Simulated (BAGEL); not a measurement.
**BPH4Cl− (SMILES P[BH2-]Cl): B3LYP/6-31G(d) (density fitting with qzvpp-jkfit, spherical functions)**

What is the energy change on altering one bond length of BPH4Cl− at B3LYP/6-31G* (density fitting with qzvpp-jkfit, spherical functions)? 

The results are computed with BAGEL 1.2.2.

**1. The structure to begin with**

BPH4Cl− has 7 atoms, charge -1, and is taken as a singlet. SMILES: `P[BH2-]Cl`. The shape is that of a GFN2-xTB optimisation. This is one conformer, not always the lowest.

Bond lengths: P1–B2 1.984 Å, B2–Cl3 1.855 Å, P1–H4 1.383 Å, P1–H5 1.384 Å, B2–H6 1.199 Å, B2–H7 1.201 Å. Angles: P1–B2–Cl3 106.9°, P1–B2–H6 110.8°, P1–B2–H7 108.7°, Cl3–B2–H6 108.2°, Cl3–B2–H7 108.1°, B2–P1–H4 98.3°, B2–P1–H5 96.7°, H6–B2–H7 113.9°, H4–P1–H5 91.2°.

**2. A single-point energy at B3LYP/6-31G(d) (density fitting with qzvpp-jkfit, spherical functions)**

The input, calc.json:

```json
{ "bagel" : [

{
  "title" : "molecule",
  "basis" : "6-31gs.json",
  "df_basis" : "qzvpp-jkfit",
  "angstrom" : true,
  "geometry" : [
    { "atom" : "P", "xyz" : [   -1.254890,    0.303230,   -0.113500 ] },
    { "atom" : "B", "xyz" : [    0.635280,   -0.030820,    0.389500 ] },
    { "atom" : "Cl", "xyz" : [    0.664850,   -1.615020,    1.354400 ] },
    { "atom" : "H", "xyz" : [   -1.363360,   -0.640060,   -1.119330 ] },
    { "atom" : "H", "xyz" : [   -1.001300,    1.302730,   -1.037310 ] },
    { "atom" : "H", "xyz" : [    1.315820,   -0.173880,   -0.586990 ] },
    { "atom" : "H", "xyz" : [    1.003600,    0.853800,    1.113230 ] }
  ]
},
{ "title" : "ks", "xc_func" : "b3lyp", "charge" : -1 },
{ "title" : "print", "file" : "orbitals.molden", "orbitals" : true }

]}
```

The basis set 6-31G* is read from a file made from the Basis Set Exchange's data (not shown).

Started as:

```bash
$ BAGEL_NUM_THREADS=1 BAGEL calc.json > calc.out
```

What it wrote:

```text
* using 1 threads per process

  ===============================================================
  ===============================================================

  *** Geometry ***

  { "atom" : "P", "xyz" : [     -2.371398,      0.573022,     -0.214484 ] },
  { "atom" : "B", "xyz" : [      1.200505,     -0.058241,      0.736048 ] },
  { "atom" : "Cl", "xyz" : [      1.256384,     -3.051945,      2.559445 ] },
  { "atom" : "H", "xyz" : [     -2.576377,     -1.209538,     -2.115227 ] },
  { "atom" : "H", "xyz" : [     -1.892183,      2.461803,     -1.960232 ] },
  { "atom" : "H", "xyz" : [      2.486539,     -0.328586,     -1.109250 ] },
  { "atom" : "H", "xyz" : [      1.896529,      1.613448,      2.103700 ] },

  Number of auxiliary basis functions:      403

  Since a DF basis is specified, we compute 2- and 3-index integrals:
    o Being stored without compression. Storage requirement is 0.011 GB

  Number of basis functions:       58
  Number of electrons      :       41

    * METHOD: MOLECULE                             0.12

  *** Kohn-Sham DFT ***

    * Removing 12033 points whose weight is below 1.00e-10
    * Grid points: 92309

  === Nuclear Repulsion ===
   125.2316167133

       - DIIS with orbital gradients will be used.

  === KS iteration (b3lyp / 6-31gs.json) ===
      0       -781.00913937          0.15053430           0.19
      1       -683.95952740          0.20810556           0.18
      2       -681.96497086          0.13746669           0.18
      3       -780.87198309          0.17651163           0.18
      4       -810.45862621          0.13625560           0.18
      5       -812.40591463          0.14290216           0.18
      6       -812.37237477          0.14250197           0.18
      7       -808.77170888          0.16056631           0.19
      8       -774.67063964          0.12994291           0.19
      9       -814.66334858          0.11640720           0.18
[... 24 lines of this table left out ...]
     34       -828.88154784          0.00000033           0.18
     35       -828.88154784          0.00000011           0.18
     36       -828.88154784          0.00000003           0.18
     37       -828.88154784          0.00000001           0.18
    * SCF iteration converged.

    * Permanent dipole moment:
           (    0.217596,     0.154131,     0.258806) a.u.

    * METHOD: KS                                   7.12

    * METHOD: PRINT                                0.01

  ===============================================================
```

Run time: 7.5 s. Hardware: 1 thread of Arm Neoverse V2, shared host; peak memory 0.29 GiB.

**3. The distorted shape**

The input, dft.json:

```json
{ "bagel" : [

{
  "title" : "molecule",
  "basis" : "6-31gs.json",
  "df_basis" : "qzvpp-jkfit",
  "angstrom" : true,
  "geometry" : [
    { "atom" : "P", "xyz" : [   -2.199965,    0.470253,   -0.364997 ] },
    { "atom" : "B", "xyz" : [    0.635280,   -0.030820,    0.389500 ] },
    { "atom" : "Cl", "xyz" : [    0.664850,   -1.615020,    1.354400 ] },
    { "atom" : "H", "xyz" : [   -2.308435,   -0.473037,   -1.370827 ] },
    { "atom" : "H", "xyz" : [   -1.946375,    1.469753,   -1.288807 ] },
    { "atom" : "H", "xyz" : [    1.315820,   -0.173880,   -0.586990 ] },
    { "atom" : "H", "xyz" : [    1.003600,    0.853800,    1.113230 ] }
  ]
},
{ "title" : "ks", "xc_func" : "b3lyp", "charge" : -1 },
{ "title" : "print", "file" : "orbitals.molden", "orbitals" : true }

]}
```

The basis set 6-31G* is read from a file made from the Basis Set Exchange's data (not shown).

Started as:

```bash
$ BAGEL_NUM_THREADS=1 BAGEL dft.json > dft.out
```

What it wrote:

```text
* using 1 threads per process

  ===============================================================
  ===============================================================

  *** Geometry ***

  { "atom" : "P", "xyz" : [     -4.157331,      0.888649,     -0.689744 ] },
  { "atom" : "B", "xyz" : [      1.200505,     -0.058241,      0.736048 ] },
  { "atom" : "Cl", "xyz" : [      1.256384,     -3.051945,      2.559445 ] },
  { "atom" : "H", "xyz" : [     -4.362310,     -0.893910,     -2.590488 ] },
  { "atom" : "H", "xyz" : [     -3.678116,      2.777431,     -2.435492 ] },
  { "atom" : "H", "xyz" : [      2.486539,     -0.328586,     -1.109250 ] },
  { "atom" : "H", "xyz" : [      1.896529,      1.613448,      2.103700 ] },

  Number of auxiliary basis functions:      403

  Since a DF basis is specified, we compute 2- and 3-index integrals:
    o Being stored without compression. Storage requirement is 0.011 GB

  Number of basis functions:       58
  Number of electrons      :       41

    * METHOD: MOLECULE                             0.11

  *** Kohn-Sham DFT ***

    * Removing 10672 points whose weight is below 1.00e-10
    * Grid points: 93670

  === Nuclear Repulsion ===
   105.9843182894

       - DIIS with orbital gradients will be used.

  === KS iteration (b3lyp / 6-31gs.json) ===
      0       -780.17313997          0.10341197           0.20
      1       -671.70815699          0.18144938           0.18
      2       -633.69092541          0.09943726           0.18
      3       -766.87649229          0.07750036           0.18
      4       -801.72971041          0.14442971           0.18
      5       -824.55006147          0.09028597           0.18
      6       -825.35175464          0.07833951           0.18
      7       -817.03289408          0.10424514           0.19
      8       -779.18410858          0.15943853           0.19
      9       -822.22056288          0.06609472           0.18
     10       -824.94964086          0.06369926           0.18
     11       -828.68645678          0.01732406           0.19
     12       -828.69320793          0.01673035           0.18
     13       -828.75707710          0.01275620           0.18
     14       -828.78208535          0.00876946           0.19
     15       -828.83334733          0.00114620           0.19
     16       -828.83413303          0.00020726           0.19
     17       -828.83415201          0.00003396           0.19
     18       -828.83415247          0.00000593           0.19
     19       -828.83415248          0.00000222           0.18
     20       -828.83415249          0.00000113           0.19
     21       -828.83415249          0.00000030           0.19
     22       -828.83415249          0.00000004           0.19
     23       -828.83415249          0.00000002           0.19
     24       -828.83415249          0.00000001           0.19
    * SCF iteration converged.

    * Permanent dipole moment:
           (   -0.530090,     0.449907,    -0.016627) a.u.

    * METHOD: KS                                   4.96

    * METHOD: PRINT                                0.01

  ===============================================================
```

Run time: 5.4 s. Hardware: 1 thread of Arm Neoverse V2, shared host; peak memory 0.29 GiB.

**4. Outcome**

Level: B3LYP/6-31G* (density fitting with qzvpp-jkfit, spherical functions).

| quantity | value |
| --- | --- |
| first shape: total energy | -828.88155 Eh |
| first shape: HOMO energy | -1.00 eV |
| first shape: LUMO energy | 6.29 eV |
| first shape: HOMO–LUMO gap (to an unbound level, set by the basis) | 7.29 eV |
| distorted shape: total energy | -828.83415 Eh |
| distorted shape: HOMO energy | -0.33 eV |
| distorted shape: LUMO energy | 4.15 eV |
| distorted shape: HOMO–LUMO gap (to an unbound level, set by the basis) | 4.49 eV |
| energy change with the P1–B2 bond stretched from 1.984 to 2.976 Å | 1.290 eV |

With the P1–B2 bond stretched from 1.984 to 2.976 Å the energy rises by 1.29 eV (124 kJ/mol). The first shape isn't relaxed at this level, so the change isn't measured from a minimum.
